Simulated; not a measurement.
Molecule: phenylboronic acid, C₆H₇BO₂, charge 0, multiplicity 1. SMILES: OB(O)c1ccccc1
Coordinates optimised at B3LYP-D3(BJ)/def2-TZVP:
```xyz
16

O     -2.2059     1.5066    -0.0822
B     -1.7240     0.2285    -0.0672
O     -2.6412    -0.7919    -0.1002
C     -0.1755     0.0127    -0.0108
C      0.6806     1.1115     0.1372
C      2.0578     0.9483     0.1957
C      2.6120    -0.3238     0.1033
C      1.7834    -1.4295    -0.0479
C      0.4068    -1.2566    -0.1029
H     -3.1686     1.5356    -0.1070
H     -2.2600    -1.6728    -0.0599
H      0.2519     2.1027     0.2071
H      2.7010     1.8113     0.3123
H      3.6860    -0.4534     0.1478
H      2.2099    -2.4216    -0.1236
H     -0.2147    -2.1375    -0.2295
```
Charge 0, spin multiplicity 1.
Unstable Hartree-Fock reference: OB(O)c1ccccc1.

Wanted: enthalpy of formation at 298 K (from the atomisation energy, B3LYP-D3(BJ)/def2-TZVP harmonic zero-point and thermal terms from the program, and the atoms' enthalpies of formation in the G2/97 table, which holds older values for B and Si; no spin-orbit terms, and no core term in the frozen-core levels), in eV. Cores are frozen in the correlated levels unless marked. UHF or UKS for open shells. No spin-orbit coupling. Non-relativistic unless marked X2C. The coupled-cluster limit lacks core correlation, which all-electron functionals hold. CBS marks a two-point X^-3 extrapolation of the correlation energy; Hartree-Fock from the larger set. The bracket is a focal-point correction in the basis named.

```tsv
level	program	enthalpy of formation at 298 K (eV)	minus last row
revPBE-D3(BJ)/def2-TZVPD	unnamed code + dftd3	-6.04	-0.34
B3LYP/def2-TZVPD	unnamed code	-5.18	0.52
PBE0-D3(BJ)/def2-TZVPD	unnamed code + dftd3	-6.85	-1.15
r2SCAN0/def2-TZVPD	unnamed code	-4.89	0.81
B2PLYP/def2-TZVPD	unnamed code	-5.13	0.57
RI-MP2/CBS(aug-cc-pVTZ,aug-cc-pVQZ)	unnamed code	-8.30	-2.60
SCS-MP2/STO-3G	unnamed code	-2.65	3.05
X2C-CCSD(T)/cc-pVTZ-DK	unnamed code	-3.63	2.07
RI-MP2/CBS(cc-pVTZ,cc-pVQZ)+[CCSD(T)-MP2]/cc-pVTZ	unnamed code	-5.72	-0.02
RI-MP2/CBS(aug-cc-pVTZ,aug-cc-pVQZ)+[CCSD(T)-MP2]/aug-cc-pVTZ	unnamed code	-5.70	0.00
```
